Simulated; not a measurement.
input.yaml

```yaml
crystal:
  periodic: [false, false, false]
  atoms:
    - { symbol: B, position_ang: [-0.009278, 0.4495, 0.025283] }
    - { symbol: F, position_ang: [-0.019343, 0.904121, 1.261896] }
    - { symbol: H, position_ang: [1.063561, 0.296143, -0.510912] }
    - { symbol: H, position_ang: [-1.074023, 0.229753, -0.503896] }
    - { symbol: H, position_ang: [0.079743, -2.371733, 0.65506] }
    - { symbol: H, position_ang: [0.070741, -2.033683, 1.336769] }
basis:
  gaussian: { orbitals: def2-SVP }
hamiltonian:
  xc: pbe0
  dispersion: d4
neb:
  order_check: false
  images: 5
  f_tol: 0.05
  max_iterations: 60
  optimiser: lbfgs
  climbing: true
  final_atoms:
    - { symbol: B, position_ang: [0.01423265, -0.35144362, -0.2159031] }
    - { symbol: F, position_ang: [0.01025253, -0.04661472, 1.65677945] }
    - { symbol: H, position_ang: [1.0396289, 0.2183552, -0.50208387] }
    - { symbol: H, position_ang: [-1.0450843, 0.1555273, -0.49661954] }
    - { symbol: H, position_ang: [0.05106747, -1.56238738, -0.09040812] }
    - { symbol: H, position_ang: [0.04130375, -0.93933578, 1.91243517] }
  initial_path:
    images:
      - { positions_ang: [[-0.009278, 0.4495, 0.025283], [-0.019343, 0.904121, 1.261896], [1.063561, 0.296143, -0.510912], [-1.074023, 0.229753, -0.503896], [0.079743, -2.371733, 0.65506], [0.070741, -2.033683, 1.336769]] }
      - { positions_ang: [[-0.00645398, 0.30224941, 0.01981128], [-0.01323117, 0.59370871, 1.40076529], [1.05229526, 0.20484586, -0.5358862], [-1.05975933, 0.15919804, -0.53132079], [0.07459368, -2.05256302, 0.58640186], [0.06395653, -1.73333801, 1.32442855]] }
      - { positions_ang: [[-0.00362995, 0.15499881, 0.01433956], [-0.00711934, 0.28329642, 1.53963458], [1.04102952, 0.11354873, -0.56086039], [-1.04549566, 0.08864308, -0.55874558], [0.06944436, -1.73339303, 0.51774372], [0.05717207, -1.43299301, 1.31208811]] }
      - { positions_ang: [[-0.00080593, 0.00774822, 0.00886784], [-0.00100751, -0.02711586, 1.67850387], [1.02976378, 0.02225159, -0.58583459], [-1.03123199, 0.01808812, -0.58617037], [0.06429504, -1.41422305, 0.44908558], [0.0503876, -1.13264802, 1.29974766]] }
      - { positions_ang: [[0.00420693, -0.11198239, -0.0660558], [0.00274583, -0.03361548, 1.67126239], [1.03305216, 0.08761946, -0.55791768], [-1.03584942, 0.06390118, -0.55632009], [0.05988585, -1.46361116, 0.26925435], [0.04735965, -1.0682106, 1.50397683]] }
      - { positions_ang: [[0.00921979, -0.231713, -0.14097945], [0.00649918, -0.0401151, 1.66402092], [1.03634053, 0.15298733, -0.53000077], [-1.04046686, 0.10971424, -0.52646982], [0.05547666, -1.51299927, 0.08942312], [0.0443317, -1.00377319, 1.708206]] }
      - { positions_ang: [[0.01423265, -0.35144362, -0.2159031], [0.01025253, -0.04661472, 1.65677945], [1.0396289, 0.2183552, -0.50208387], [-1.0450843, 0.1555273, -0.49661954], [0.05106747, -1.56238738, -0.09040812], [0.04130375, -0.93933578, 1.91243517]] }
```

Command:

```bash
$ dft run input.yaml --threads 1 --pin off --max-ram 2048MiB --backend cpu --events-out ev --progress --plain --runs-dir out
```

Hardware: 1 thread of AMD EPYC 7R43 64-Core Processor (Zen 3), with other jobs on the host.

Q: Roughly how long does this run take, and how much memory?

A: 94 s, with a peak of 0.1 GiB, for 30 band iterations.
